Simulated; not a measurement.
`C#CCCC` → `C#CCC` + `[CH2]` (triplet) at 700 K and 1 bar (formal loss of a carbene).

Calculated with an electronic-structure code (gas phase, PBE0-D4/def2-TZVP geometries, no zero-point term in ΔE). CCSD(T)/CBS adds triple-zeta CCSD(T) − MP2 to the extrapolated MP2 energy (def2 sets, frozen cores). This one scheme is used for every species. Triplets are unrestricted, without spin–orbit coupling. Each species was taken in one conformer, which may not be the lowest.

| species | CCSD(T)/CBS energy (Eh) | H − E (kJ/mol) | S (J/(mol·K)) |
| --- | --- | --- | --- |
| `C#CCCC` | -195.01798 | 374.8 | 438.9 |
| `C#CCC` | -155.75665 | 283.5 | 380.7 |
| `[CH2]` (triplet) | -39.09499 | 70.4 | 226.8 |

H − E and S are ideal-gas, rigid-rotor, harmonic terms from PBE0-D4/def2-TZVP, for one conformer and one mirror image of each species, with the whole ground term of open shells counted as degenerate. 1 Eh = 2625.50 kJ/mol, R = 8.31446 J/(mol·K).

**Question.** By hand: ΔE, ΔH, ΔS and ΔG.

**Answer.** ΔE = (-155.75665) + (-39.09499) − (-195.01798) = 0.16634 Eh = 436.7 kJ/mol. Δ(H − E) = 283.5 + 70.4 − 374.8 = -20.9, so ΔH = 415.8 kJ/mol. ΔS = 380.7 + 226.8 − 438.9 = 168.6 J/(mol·K). ΔG = 415.8 − 700 × (168.6)/1000 = 297.8 kJ/mol.

**Question.** By hand: the equilibrium constant, and the temperature at which ΔG would vanish if ΔH and ΔS stayed fixed.

**Answer.** log₁₀ K = −ΔG/(RT ln 10) = -22.2. ΔG = 0 at ΔH/ΔS = 2466 K.

The number of gas molecules changes by +1, which sets the sign of ΔS. A doubt of 5 kJ/mol in ΔE shifts log₁₀ K by 0.4 here. Other conformers and mirror images would add mixing entropy, several J/(mol·K) or more a flexible species. A triplet takes part, so the spin changes. These are equilibria of isolated gas molecules and say nothing of rates. Largest T1 diagnostic: 0.011 (customary marks: 0.02 for closed shells, 0.045 for open ones).

Wall times of runs on species here (3 to 13 atoms): PBE0-D4/def2-TZVP relaxation (3 runs), 2.4 to 19 s each; PBE0-D4/def2-TZVP vibrational analysis (3 runs), 1.9 s to 2.6 min each. They ran on 2 to 4 threads of AMD EPYC 7R13 or Arm Neoverse V1. The hosts were shared with other jobs. The program was a development build.
